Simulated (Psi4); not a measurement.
# CH3BN− (SMILES [BH3-]C#N): CAM-B3LYP/def2-SVPD

What is the vertical ionisation energy of CH3BN− at CAM-B3LYP/def2-SVPD? 

Program for the calculation: Psi4 1.11.

9 further runs of the same task are left out: 8 that didn't finish, 1 set aside as unsound or not needed.

## Step 1: The structure to begin with

CH3BN−: 6 atoms, total charge -1, spin state singlet. SMILES: `[BH3-]C#N`. Geometry: relaxed at GFN2-xTB.

Bond lengths: B1–C2 1.555 Å, C2–N3 1.159 Å, B1–H4 1.224 Å, B1–H5 1.224 Å, B1–H6 1.225 Å. Angles: B1–C2–N3 180.0°, C2–B1–H4 108.7°, C2–B1–H5 108.7°, C2–B1–H6 108.6°, H4–B1–H5 110.3°, H4–B1–H6 110.3°, H5–B1–H6 110.3°.

## Step 2: Energy and gradient at CAM-B3LYP/def2-SVPD

Input file calc.dat:

```
memory 1.6 GB

molecule m {
  -1 1
  B     -0.51820070     0.68340056    -0.46309628
  C      1.04348787    -1.37889536     0.93176726
  N      2.20744578    -2.91444901     1.97187252
  H     -2.54092575    -0.23137807    -1.11129124
  H      0.67448105     1.38781487    -2.31563260
  H     -0.86626935     2.45348812     0.98636145
  units au
  symmetry c1
  no_reorient
  no_com
}

set {
  basis def2-SVPD
  puream true
  e_convergence 1e-09
  d_convergence 1e-08
  scf_type pk
  dft_radial_points 99
  dft_spherical_points 590
}

e, wfn = gradient('cam-b3lyp', return_wfn=True)
oeprop(wfn, 'WIBERG_LOWDIN_INDICES', 'QUADRUPOLE', 'MULLIKEN_CHARGES')
print_variables()
```

The run is started by

```sh
$ psi4 -n 1 calc.dat calc.out
```

calc.out:

```text
[...]
  Running in c1 symmetry.
[...]
  Nuclear repulsion =   51.043412490030967
[...]
  Multiplicity = 1
[...]
  Nalpha       = 11
  Nbeta        = 11
[...]
    Number of basis functions: 84
[...]
   @RKS iter   1:  -119.22156920746863   -8.16231e-01   6.36869e-03 ADIIS/DIIS
[...]
   @RKS iter  10:  -119.40940279825867   -2.08900e-12   4.19151e-09 DIIS
[...]
    Orbital Energies [Eh]
    ---------------------
    Doubly Occupied:
       1A    -14.185210     2A    -10.074083     3A     -6.576797
       4A     -0.763801     5A     -0.440428     6A     -0.267847
       7A     -0.229945     8A     -0.229912     9A     -0.215737
      10A     -0.153638    11A     -0.153540
[...]
  @RKS Final Energy:  -119.40940279825867
   => Energetics <=
    Nuclear Repulsion Energy =             51.0434124900309669
    One-Electron Energy =                -265.6855226204561973
    Two-Electron Energy =                 107.9011151406729283
    DFT Exchange-Correlation Energy =     -12.6684078085063572
    Empirical Dispersion Energy =           0.0000000000000000
    VV10 Nonlocal Energy =                  0.0000000000000000
    Total Energy =                       -119.4094027982586681
[...]
  -Total Gradient:
     Atom            X                  Y                   Z
    ------   -----------------  -----------------  -----------------
       1        0.005328388418    -0.007332888537     0.004654116696
       2       -0.004903881877     0.006461080687    -0.004395921757
       3       -0.003629291540     0.004813160666    -0.003233165070
       4        0.003156657983     0.000453717169     0.001339296582
       5       -0.000924431239    -0.001601746508     0.002825880259
       6        0.000972328651    -0.002793194105    -0.001190386894
[...]
 Multipole Moments:
 ------------------------------------------------------------------------------------
     Multipole            Electronic (a.u.)      Nuclear  (a.u.)        Total (a.u.)
 ------------------------------------------------------------------------------------
 L = 1.  Multiply by 2.5417464519 to convert [e a0] to [Debye]
 Dipole X            :        -16.9650974           16.3893301           -0.5757673
 Dipole Y            :         22.4071772          -21.6475875            0.7595897
 Dipole Z            :        -15.1522111           14.6376674           -0.5145437
 Magnitude           :                                                    1.0831619
 L = 2.  Multiply by 1.3450342976 to convert [e a0^2] to [Debye ang]
 Quadrupole XX       :        -70.8992292           49.6472305          -21.2519987
 Quadrupole XY       :         60.1464051          -56.0396861            4.1067189
[...]
  Mulliken Charges: (a.u.)
   Center  Symbol    Alpha    Beta     Spin     Total
       1     B     3.46935  3.46935  0.00000 -1.93871
       2     C     2.97263  2.97263  0.00000  0.05473
       3     N     3.61474  3.61474  0.00000 -0.22948
       4     H     0.31431  0.31431  0.00000  0.37139
       5     H     0.31440  0.31440  0.00000  0.37121
       6     H     0.31457  0.31457  0.00000  0.37086
   Total alpha = 11.00000, Total beta = 11.00000, Total charge = -1.00000
  Wiberg Bond Indices using Orthogonal Lowdin Orbitals:
[...]
```

It took 45 s on 1 thread of Intel Xeon at 2.50GHz (Skylake/Cascade Lake), shared host; peak memory 0.75 GiB.

## Step 3: Doublet neutral CH3BN

Input file ch3bn.in:

```
memory 1.6 GB

molecule system {
  0 2
  B     -0.274220     0.361640    -0.245060
  C      0.552190    -0.729680     0.493070
  N      1.168130    -1.542260     1.043470
  H     -1.344600    -0.122440    -0.588070
  H      0.356920     0.734400    -1.225380
  H     -0.458410     1.298330     0.521960
  symmetry c1
  no_reorient
  no_com
}

set {
  basis                def2-SVPD
  reference            uks
  puream               true
  e_convergence        1e-09
  d_convergence        1e-08
  scf_type             pk
  dft_radial_points    99
  dft_spherical_points 590
  maxiter              200
}

gradient('cam-b3lyp')
```

The run is started by

```sh
$ psi4 ch3bn.in ch3bn.out -n 1
```

ch3bn.out:

```text
[...]
  Running in c1 symmetry.
[...]
  Nuclear repulsion =   51.043412472214783
[...]
  Multiplicity = 2
[...]
  Nalpha       = 11
  Nbeta        = 10
[...]
    Number of basis functions: 84
[...]
   @UKS iter   1:  -119.13298542432945   -7.27648e-01   4.31679e-03 DIIS/ADIIS
[...]
   @UKS iter  29:  -119.21647713614459   -5.35749e-12   9.90324e-09 DIIS
[...]
   @S^2 Observed:                7.716868713E-01
[...]
    Orbital Energies [Eh]
    ---------------------
    Alpha Occupied:
       1A    -14.460852     2A    -10.331586     3A     -6.851382
       4A     -1.036168     5A     -0.708520     6A     -0.536068
       7A     -0.504424     8A     -0.481940     9A     -0.470561
      10A     -0.443185    11A     -0.410401
    Alpha Virtual:
      12A      0.032033    13A      0.034774    14A      0.048462
      15A      0.086133    16A      0.123452    17A      0.125334
      18A      0.143785    19A      0.146756    20A      0.155442
      21A      0.183750    22A      0.187175    23A      0.229150
      24A      0.250651    25A      0.288988    26A      0.293026
[...]
  @UKS Final Energy:  -119.21647713614459
   => Energetics <=
    Nuclear Repulsion Energy =             51.0434124722147828
    One-Electron Energy =                -260.1499659993883142
    Two-Electron Energy =                 102.3726346798241877
    DFT Exchange-Correlation Energy =     -12.4825582887952482
    Empirical Dispersion Energy =           0.0000000000000000
    VV10 Nonlocal Energy =                  0.0000000000000000
    Total Energy =                       -119.2164771361445901
[...]
 Multipole Moments:
 ------------------------------------------------------------------------------------
     Multipole            Electronic (a.u.)      Nuclear  (a.u.)        Total (a.u.)
 ------------------------------------------------------------------------------------
 L = 1.  Multiply by 2.5417464519 to convert [e a0] to [Debye]
 Dipole X            :        -16.7940544           16.3893301           -0.4047243
 Dipole Y            :         22.3299241          -21.6475876            0.6823366
 Dipole Z            :        -14.8260137           14.6376674           -0.1883463
 Magnitude           :                                                    0.8153890
[...]
  -Total Gradient:
     Atom            X                  Y                   Z
    ------   -----------------  -----------------  -----------------
       1       -0.019631919683     0.061006717650     0.024288251307
       2        0.030791133073    -0.041810804126     0.026274481202
       3       -0.020569089252     0.026856621352    -0.018745300630
       4        0.009573694036    -0.007243620130    -0.016304500331
       5       -0.008220339545    -0.016777519325    -0.009576005811
       6        0.008056271703    -0.022031228311    -0.005937121441
[...]
```

Run time: 2.2 min. Hardware: 1 thread of Intel Xeon at 2.50GHz (Skylake/Cascade Lake), shared host; peak memory 0.75 GiB.

## Step 4: What came out

At CAM-B3LYP/def2-SVPD:

```
                                                             quantity          value
                                         singlet CH3BN−: total energy  -119.40940 Eh
                                          singlet CH3BN−: HOMO energy       -4.18 eV
                                          singlet CH3BN−: LUMO energy        5.04 eV
singlet CH3BN−: HOMO–LUMO gap (to an unbound level, set by the basis)        9.22 eV
                             singlet CH3BN−: largest force on an atom     0.524 eV/Å
                                  doublet neutral CH3BN: total energy  -119.21648 Eh
                                 doublet neutral CH3BN: dipole moment         2.07 D
            doublet neutral CH3BN: HOMO energy (highest over α and β)      -10.73 eV
             doublet neutral CH3BN: LUMO energy (lowest over α and β)       -6.34 eV
                                          doublet neutral CH3BN: ⟨S²⟩          0.772
                      doublet neutral CH3BN: largest force on an atom     3.524 eV/Å
                  vertical detachment energy (to the doublet neutral)       5.250 eV
```

What this shows: Removing an electron at fixed nuclei costs 5.25 eV (121 kcal/mol). The largest force (singlet CH3BN−) is 0.52 eV/Å: the shape isn't a stationary point for this species at this level. The negative HOMO energy of the first species, 4.18 eV, lies 1.07 eV below that difference. Mulliken charges (singlet CH3BN−) run from -1.94 on B1 to +0.37 on H4; in a basis this large or diffuse they mean little.
